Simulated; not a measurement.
CsCl-type CsAu was calculated with PBE-D3(BJ) (PAW).

Settings: plane-wave cutoff 520 eV, scalar-relativistic PAW data made under PBE.

Computed at the level's own relaxed cell.

### Question
Give the computed lattice constant a.

### Answer

- lattice constant a = 4.238 Å

Spin–orbit coupling is not included; it can shift volumes and moduli of such heavy elements.

Computed values are for the static lattice.

It cost around 11 core-seconds (rough) of CPU time.

The program is a first-principles code.
